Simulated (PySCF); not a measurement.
**B3LYP/STO-3G run of H2S2**

What is the vertical ionisation energy of H2S2 at B3LYP/STO-3G? The job is set up through a Python script.

The results are computed with PySCF 2.14.0.

8 further runs of the same task are left out: 8 set aside as unsound or not needed.

**1. The molecule**

The species is H2S2 (4 atoms), meant as a singlet with charge 0. The coordinates come from a GFN2-xTB relaxation.

Bond lengths: S1–S2 2.045 Å, S1–H3 1.340 Å, S2–H4 1.340 Å. Angles: S1–S2–H4 98.2°, S2–S1–H3 98.1°.

**2. A single-point energy at B3LYP/STO-3G**

The input, run.py:

```python
# H2S2
from pyscf import gto, dft

mol = gto.M(
    atom=[
    ('S', (-0.427380, -0.511820, -0.893940)),
    ('S', (-0.422510, 0.717510, 0.740680)),
    ('H', (0.706880, -0.077850, -1.459730)),
    ('H', (0.143010, -0.127830, 1.612990)),
],
    basis='sto-3g',
    spin=0,
    verbose=3,
    max_memory=1860,
)

myscf = dft.RKS(mol, xc='b3lyp')
myscf.grids.level = 5
myscf.conv_tol = 1e-10
myscf.kernel()
if not myscf.converged:
    myscf = myscf.newton().run(myscf.mo_coeff, myscf.mo_occ)

e_final = myscf.e_tot
print('E(%s) = %.9f' % ('B3LYP', e_final))
```

Run with:

```
OMP_NUM_THREADS=1 python run.py
```

The program printed:

```text
converged SCF energy = -788.730949823177
E(B3LYP) = -788.730949823
```

Run time: 2.2 s. Hardware: 1 thread of Arm Neoverse V1, shared host; peak memory 0.2 GiB.

**3. The doublet cation at the same level**

The input, geometry.xyz:

```xyz
4

S     -0.427380    -0.511820    -0.893940
S     -0.422510     0.717510     0.740680
H      0.706880    -0.077850    -1.459730
H      0.143010    -0.127830     1.612990
```

The input, input.py:

```python
from pyscf import gto, dft

mol = gto.Mole()
mol.atom = 'geometry.xyz'
mol.charge = 1
mol.max_memory = 1860
mol.basis = 'sto-3g'
mol.verbose = 4
mol.spin = 1
mol.build()

myscf = dft.UKS(mol)
myscf.xc = 'b3lyp'
myscf.grids.level = 5
myscf.conv_tol = 1e-10
myscf.kernel()
if not myscf.converged:
    myscf = myscf.newton().run(myscf.mo_coeff, myscf.mo_occ)

etot = myscf.e_tot
print(f'total energy: {etot:.8f} hartree')
```

Run with:

```
OMP_NUM_THREADS=1 python input.py
```

The program printed:

```text
PySCF version 2.14.0

[INPUT] num. atoms = 4
[INPUT] num. electrons = 33
[INPUT] charge = 1
[INPUT] spin (= nelec alpha-beta = 2S) = 1
[INPUT] symmetry False subgroup None
[INPUT] Mole.unit = angstrom
[INPUT] Symbol           X                Y                Z      unit          X                Y                Z       unit  Magmom
[INPUT]  1 S     -0.427380000000  -0.511820000000  -0.893940000000 AA   -0.807631151117  -0.967199625075  -1.689301771794 Bohr   0.0
[INPUT]  2 S     -0.422510000000   0.717510000000   0.740680000000 AA   -0.798428184890   1.355897391637   1.399682345943 Bohr   0.0
[INPUT]  3 H      0.706880000000  -0.077850000000  -1.459730000000 AA    1.335809602933  -0.147115178797  -2.758489915811 Bohr   0.0
[INPUT]  4 H      0.143010000000  -0.127830000000   1.612990000000 AA    0.270249733074  -0.241563690503   3.048109341662 Bohr   0.0

[... 41 lines left out ...]
WARN: HOMO -0.238177421749834 >= LUMO -0.238177421749835
[... 38 lines left out ...]
converged SCF energy = -788.472066904585  <S^2> = 0.75030138  2S+1 = 2.0003014
total energy: -788.47206690 hartree
```

Wall time 4.2 s (1 thread of Arm Neoverse V1, shared host); peak memory 0.21 GiB.

**4. Results**

Level: B3LYP/STO-3G.

```
                                          quantity          value
                        singlet H2S2: total energy  -788.73095 Eh
                       singlet H2S2: dipole moment         1.04 D
                         singlet H2S2: HOMO energy       -3.49 eV
                         singlet H2S2: LUMO energy        4.18 eV
                       singlet H2S2: HOMO–LUMO gap        7.67 eV
                      doublet cation: total energy  -788.47207 Eh
doublet cation: HOMO energy (highest over α and β)      -12.16 eV
 doublet cation: LUMO energy (lowest over α and β)      -10.57 eV
                              doublet cation: ⟨S²⟩          0.750
vertical ionisation energy (to the doublet cation)       7.045 eV
```

The vertical ionisation energy comes to 7.04 eV (680 kJ/mol). The negative HOMO energy of the first species, 3.49 eV, lies 3.56 eV below that difference. In a minimal basis such a difference can be off by several eV, whatever the method. Mulliken charges (doublet cation) run from +0.11 on H3 to +0.39 on S2; they depend strongly on the basis.
